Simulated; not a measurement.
Nudged elastic band run: CH₇BS

input.yaml

```yaml
crystal:
  periodic: [false, false, false]
  atoms:
    - { symbol: B, position_ang: [-0.074498, -0.23137, 0.391126] }
    - { symbol: C, position_ang: [0.154351, 0.345117, 1.874933] }
    - { symbol: H, position_ang: [-0.677648, 0.143528, 2.57484] }
    - { symbol: H, position_ang: [1.092243, 0.016745, 2.35916] }
    - { symbol: H, position_ang: [0.223067, 1.445989, 1.789026] }
    - { symbol: H, position_ang: [0.873368, -0.135362, -0.372191] }
    - { symbol: H, position_ang: [-1.157011, -0.030647, -0.125499] }
    - { symbol: S, position_ang: [-0.019688, -2.283979, 0.619111] }
    - { symbol: H, position_ang: [-0.521007, -2.742452, -0.559679] }
    - { symbol: H, position_ang: [-1.170876, -2.568468, 1.290675] }
basis:
  gaussian: { orbitals: "6-31G*" }
hamiltonian:
  xc: pbe
  dispersion: d4
neb:
  order_check: false
  images: 7
  f_tol: 0.03
  max_iterations: 60
  final_atoms:
    - { symbol: B, position_ang: [-0.0223494, -0.74318358, -0.72427054] }
    - { symbol: C, position_ang: [-0.00660813, 0.07732692, 2.6733343] }
    - { symbol: H, position_ang: [-0.98010958, 0.28920394, 3.14172722] }
    - { symbol: H, position_ang: [0.80304377, 0.30706233, 3.38299608] }
    - { symbol: H, position_ang: [0.1101031, 0.702225, 1.77402465] }
    - { symbol: H, position_ang: [1.03188909, -0.17084091, -0.78513345] }
    - { symbol: H, position_ang: [-1.07716826, -0.17120016, -0.71014661] }
    - { symbol: S, position_ang: [0.0738273, -2.52384785, -0.67997943] }
    - { symbol: H, position_ang: [-1.25406242, -2.82170287, -0.62259606] }
    - { symbol: H, position_ang: [0.04373553, -0.98594181, 2.39154584] }
  initial_path:
    images:
      - { positions_ang: [[-0.074498, -0.23137, 0.391126], [0.154351, 0.345117, 1.874933], [-0.677648, 0.143528, 2.57484], [1.092243, 0.016745, 2.35916], [0.223067, 1.445989, 1.789026], [0.873368, -0.135362, -0.372191], [-1.157011, -0.030647, -0.125499], [-0.019688, -2.283979, 0.619111], [-0.521007, -2.742452, -0.559679], [-1.170876, -2.568468, 1.290675]] }
      - { positions_ang: [[-0.07633454, -0.18155992, 0.28682594], [0.11662757, 0.26983591, 1.88634259], [-0.74755918, 0.02970007, 2.51806049], [1.02673012, -0.13824835, 2.33956792], [0.21382397, 1.3570867, 1.90246659], [0.88491453, -0.09941542, -0.44603484], [-1.15158279, -0.0527697, -0.23725803], [-0.06485433, -2.23206197, 0.65204455], [-0.57931008, -2.78563104, -0.47567328], [-0.90015427, -2.20783529, 1.41516007]] }
      - { positions_ang: [[-0.07817108, -0.13174983, 0.18252587], [0.07890413, 0.19455483, 1.89775217], [-0.81747037, -0.08412786, 2.46128098], [0.96121723, -0.29324169, 2.31997585], [0.20458094, 1.2681844, 2.01590718], [0.89646106, -0.06346884, -0.51987867], [-1.14615458, -0.0748924, -0.34901705], [-0.11002065, -2.18014494, 0.6849781], [-0.63761316, -2.82881008, -0.39166756], [-0.62943254, -1.84720259, 1.53964513]] }
      - { positions_ang: [[-0.08000761, -0.08193975, 0.07822581], [0.0411807, 0.11927374, 1.90916176], [-0.88738155, -0.19795578, 2.40450147], [0.89570435, -0.44823504, 2.30038377], [0.19533792, 1.17928209, 2.12934777], [0.9080076, -0.02752226, -0.59372251], [-1.14072638, -0.09701509, -0.46077608], [-0.15518698, -2.12822791, 0.71791165], [-0.69591624, -2.87198912, -0.30766183], [-0.3587108, -1.48656988, 1.6641302]] }
      - { positions_ang: [[-0.08184415, -0.03212967, -0.02607425], [0.00345727, 0.04399266, 1.92057134], [-0.95729274, -0.31178371, 2.34772196], [0.83019147, -0.60322839, 2.2807917], [0.18609489, 1.09037979, 2.24278836], [0.91955413, 0.00842432, -0.66756635], [-1.13529817, -0.11913779, -0.57253511], [-0.2003533, -2.07631088, 0.7508452], [-0.75421932, -2.91516816, -0.22365611], [-0.08798907, -1.12593717, 1.78861526]] }
      - { positions_ang: [[-0.06697046, -0.20989314, -0.20062332], [0.00094092, 0.05232622, 2.10876208], [-0.96299695, -0.1615368, 2.54622327], [0.82340454, -0.37565571, 2.55634279], [0.16709694, 0.99334109, 2.12559743], [0.94763787, -0.03639198, -0.69695812], [-1.12076569, -0.13215338, -0.60693798], [-0.13180815, -2.18819512, 0.39313904], [-0.8791801, -2.89180183, -0.3233911], [-0.05505792, -1.09093833, 1.93934791]] }
      - { positions_ang: [[-0.05209678, -0.38765662, -0.37517239], [-0.00157543, 0.06065979, 2.29695282], [-0.96870116, -0.01128989, 2.74472459], [0.81661762, -0.14808303, 2.83189389], [0.14809899, 0.89630239, 2.0084065], [0.97572161, -0.08120829, -0.7263499], [-1.10623321, -0.14516898, -0.64134086], [-0.063263, -2.30007937, 0.03543288], [-1.00414087, -2.86843551, -0.42312608], [-0.02212677, -1.05593949, 2.09008055]] }
      - { positions_ang: [[-0.03722309, -0.5654201, -0.54972147], [-0.00409178, 0.06899335, 2.48514356], [-0.97440537, 0.13895702, 2.9432259], [0.80983069, 0.07948965, 3.10744498], [0.12910105, 0.7992637, 1.89121558], [1.00380535, -0.1260246, -0.75574167], [-1.09170074, -0.15818457, -0.67574373], [0.00528215, -2.41196361, -0.32227327], [-1.12910165, -2.84506919, -0.52286107], [0.01080438, -1.02094065, 2.2408132]] }
      - { positions_ang: [[-0.0223494, -0.74318358, -0.72427054], [-0.00660813, 0.07732692, 2.6733343], [-0.98010958, 0.28920394, 3.14172722], [0.80304377, 0.30706233, 3.38299608], [0.1101031, 0.702225, 1.77402465], [1.03188909, -0.17084091, -0.78513345], [-1.07716826, -0.17120016, -0.71014661], [0.0738273, -2.52384785, -0.67997943], [-1.25406242, -2.82170287, -0.62259606], [0.04373553, -0.98594181, 2.39154584]] }
```

Launched with:

```bash
$ dft run input.yaml --threads 1 --pin off --max-ram 2048MiB --backend cpu --events-out ev --progress --plain --runs-dir out
```

Output, in part (warnings, iteration lines, the closing report on the highest movable image, with atoms numbered from 0):

```
NEB end point (image 0): max|allowed force component| = 1.617e-2 eV/Å (the criterion of neb.relax_end_points is 1.000e-2)
NEB end point (image 8): max|allowed force component| = 2.120e-2 eV/Å (the criterion of neb.relax_end_points is 1.000e-2)
NEB iter   1: max|band force component| = 1.505e1 eV/Å  barrier→ = 4.7117 eV  barrier← = 5.4417 eV  Δτ_max = 0.1921 Å  (229 SCF iters)
NEB iter   2: max|band force component| = 4.685e0 eV/Å  barrier→ = 2.9120 eV  barrier← = 3.6419 eV  Δτ_max = 0.2000 Å  (206 SCF iters)
NEB iter   3: max|band force component| = 1.989e0 eV/Å  barrier→ = 1.9130 eV  barrier← = 2.6429 eV  Δτ_max = 0.2000 Å  (198 SCF iters)
NEB iter   4: max|band force component| = 2.416e0 eV/Å  barrier→ = 1.3806 eV  barrier← = 2.1105 eV  Δτ_max = 0.1046 Å  (202 SCF iters)
NEB iter   5: max|band force component| = 1.573e0 eV/Å  barrier→ = 1.0495 eV  barrier← = 1.7795 eV  Δτ_max = 0.1056 Å  (182 SCF iters)
NEB iter   6: max|band force component| = 1.375e0 eV/Å  barrier→ = 0.9016 eV  barrier← = 1.6316 eV  Δτ_max = 0.1022 Å  (186 SCF iters)
NEB iter   7: max|band force component| = 1.309e0 eV/Å  barrier→ = 0.7318 eV  barrier← = 1.4618 eV  Δτ_max = 0.0697 Å  (187 SCF iters)
NEB iter   8: max|band force component| = 7.176e-1 eV/Å  barrier→ = 0.6330 eV  barrier← = 1.3629 eV  Δτ_max = 0.0995 Å  (193 SCF iters)
NEB iter   9: max|band force component| = 7.968e-1 eV/Å  barrier→ = 0.6812 eV  barrier← = 1.4111 eV  CI = image 4  Δτ_max = 0.1972 Å  (182 SCF iters)
NEB iter  10: max|band force component| = 1.041e0 eV/Å  barrier→ = 0.7930 eV  barrier← = 1.5229 eV  CI = image 4  Δτ_max = 0.0659 Å  (190 SCF iters)
NEB iter  11: max|band force component| = 1.984e-1 eV/Å  barrier→ = 0.7499 eV  barrier← = 1.4799 eV  CI = image 4  Δτ_max = 0.0934 Å  (190 SCF iters)
NEB iter  12: max|band force component| = 1.645e-1 eV/Å  barrier→ = 0.7450 eV  barrier← = 1.4750 eV  CI = image 4  Δτ_max = 0.1000 Å  (189 SCF iters)
NEB iter  13: max|band force component| = 8.072e-2 eV/Å  barrier→ = 0.7407 eV  barrier← = 1.4706 eV  CI = image 4  Δτ_max = 0.1999 Å  (185 SCF iters)
NEB iter  14: max|band force component| = 1.279e-1 eV/Å  barrier→ = 0.7383 eV  barrier← = 1.4683 eV  CI = image 4  Δτ_max = 0.1000 Å  (187 SCF iters)
NEB iter  15: max|band force component| = 9.925e-2 eV/Å  barrier→ = 0.7376 eV  barrier← = 1.4675 eV  CI = image 4  Δτ_max = 0.1001 Å  (187 SCF iters)
NEB iter  16: max|band force component| = 7.726e-2 eV/Å  barrier→ = 0.7368 eV  barrier← = 1.4668 eV  CI = image 4  Δτ_max = 0.1001 Å  (186 SCF iters)
NEB iter  17: max|band force component| = 7.929e-2 eV/Å  barrier→ = 0.7364 eV  barrier← = 1.4663 eV  CI = image 4  Δτ_max = 0.1001 Å  (187 SCF iters)
NEB iter  18: max|band force component| = 5.843e-2 eV/Å  barrier→ = 0.7361 eV  barrier← = 1.4661 eV  CI = image 4  Δτ_max = 0.0571 Å  (187 SCF iters)
NEB iter  19: max|band force component| = 7.350e-2 eV/Å  barrier→ = 0.7360 eV  barrier← = 1.4660 eV  CI = image 4  Δτ_max = 0.0286 Å  (191 SCF iters)
NEB iter  20: max|band force component| = 7.000e-2 eV/Å  barrier→ = 0.7360 eV  barrier← = 1.4660 eV  CI = image 4  Δτ_max = 0.0286 Å  (164 SCF iters)
NEB iter  21: max|band force component| = 2.958e-2 eV/Å  barrier→ = 0.7360 eV  barrier← = 1.4660 eV  CI = image 4  Δτ_max = 0.0000 Å  (340 SCF iters)
Total energy: -12653.37673123 eV, -465.0030181060 hartree
Atom 0 at    -0.006217    -0.337191     0.215892 Å, force    -0.001808    -0.001345    -0.002986 eV/Å
Atom 1 at    -0.061536     0.021914     1.907934 Å, force    -0.000695     0.002417     0.002684 eV/Å
Atom 2 at    -0.985623    -0.244631     2.447622 Å, force    -0.000044    -0.000172    -0.000034 eV/Å
Atom 3 at     0.814523    -0.216944     2.535498 Å, force     0.000272    -0.000426     0.000029 eV/Å
Atom 4 at    -0.063590     1.117450     1.767603 Å, force     0.000039    -0.000599    -0.000008 eV/Å
Atom 5 at     1.054830     0.028719    -0.219639 Å, force     0.000249    -0.000755    -0.000193 eV/Å
Atom 6 at    -1.047060    -0.008192    -0.288107 Å, force     0.000278     0.000557    -0.000137 eV/Å
Atom 7 at     0.134420    -2.407336     0.041713 Å, force     0.000392     0.000713    -0.000126 eV/Å
Atom 8 at    -1.187175    -2.684301     0.212147 Å, force     0.000522     0.000955    -0.000008 eV/Å
Atom 9 at     0.069728    -1.310388     1.220840 Å, force     0.000794    -0.001345     0.000779 eV/Å
Dipole moment:    -0.202997    -0.004356     0.355207 e Å
```

The run converged. Beside the main top the profile has a ripple of under 15 meV (maxima at images 2, 4), which may be a very shallow well or noise. A vibrational analysis at the climbing image gives one clearly imaginary mode, 780i cm⁻¹: a first-order saddle point. The orbitals stay closed-shell, which can raise the energy where a bond breaks towards radicals; this wasn't checked here.

Final band (atoms are numbered from 1 in the order of the input):

| image | path coordinate (Å) | energy (kcal/mol) | B1–C2 (Å) | S8–H10 (Å) | C2–H10 (Å) |
| --- | --- | --- | --- | --- | --- |
| 0 | 0.00 | 0.0 | 1.61 | 1.36 | 3.25 |
| 1 | 1.15 | 1.5 | 1.61 | 1.36 | 2.94 |
| 2 | 2.30 | 2.3 | 1.60 | 1.37 | 3.43 |
| 3 | 3.45 | 1.9 | 1.61 | 1.36 | 2.51 |
| 4 | 4.60 | 17.0 | 1.73 | 1.61 | 1.50 |
| 5 | 5.35 | -2.4 | 2.27 | 2.21 | 1.14 |
| 6 | 6.10 | -13.3 | 2.80 | 2.63 | 1.10 |
| 7 | 6.85 | -16.5 | 3.23 | 3.07 | 1.10 |
| 8 | 7.61 | -16.8 | 3.50 | 3.44 | 1.10 |

Time of the run: 4.5 min on 1 thread of Arm Neoverse V1 (shared host), peak memory 0.12 GiB.
